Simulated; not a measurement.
A nudged elastic band was laid between two geometries of BFH2 (4 atoms, charge 0, multiplicity 1).

The calculation used RKS PBE0-D4/def2-TZVP.

```yaml
movable_images: 9
climbing_image: yes
spring: 5.0 eV/Å²
optimiser: quadratic models (default)
start_path: through a guess of the saddle point
force_threshold: 0.05 eV/Å
iteration_limit: 60
end_points: relaxed
```

Initial state:

```xyz
4
Properties=species:S:1:pos:R:3
B 0.307 0.000 0.129
F 0.364 0.000 1.444
H 1.341 0.000 -0.475
H -0.775 0.000 -0.384
```

Final state:

```xyz
4
Properties=species:S:1:pos:R:3
B -0.364 0.001 -0.425
F 1.796 0.000 1.503
H 1.092 0.000 0.862
H -1.287 0.000 -1.226
```

(1) What changes between the two ends?

(2) What energy profile does the band end with?

(3) What is the geometry of the highest image?

## Answers

(1) Bonds broken: B1–F2, B1–H3. Bonds formed: F2–H3. BFH2 becomes BH + FH.

(2) The forces met the threshold. The highest image is number 5 of 0 to 10, 5.16 eV above the first end and 0.15 eV above the last; the last end lies 5.01 eV above the first. Neighbouring images differ by up to 2.0 eV, so the band resolves the path poorly. A vibrational analysis at the climbing image gives one clearly imaginary mode, 185i cm⁻¹: a first-order saddle point. The orbitals stay closed-shell, which can raise the energy where a bond breaks towards radicals; this wasn't checked here.

```
image  path coordinate (Å)  energy (eV)  B1–F2 (Å)  B1–H3 (Å)  F2–H3 (Å)
    0                 0.00         0.00       1.32       1.20       2.15
    1                 0.27         0.38       1.33       1.18       1.90
    2                 0.55         1.67       1.43       1.17       1.63
    3                 0.82         3.62       1.63       1.21       1.41
    4                 1.10         4.93       1.85       1.35       1.20
    5                 1.37         5.16       2.08       1.59       1.00
    6                 1.69         5.14       2.37       1.75       0.97
    7                 2.00         5.11       2.57       1.82       0.96
    8                 2.31         5.07       2.72       1.86       0.96
    9                 2.62         5.03       2.83       1.90       0.95
   10                 2.94         5.01       2.90       1.94       0.95
```

(3) 
```xyz
4
Properties=species:S:1:pos:R:3
B 0.086 0.000 -0.608
F 0.920 0.000 1.297
H 1.332 0.000 0.382
H -1.102 0.000 -0.358
```

Time of the run: 96 s on 1 thread of Arm Neoverse V1, on a shared host, peak memory 0.12 GiB.
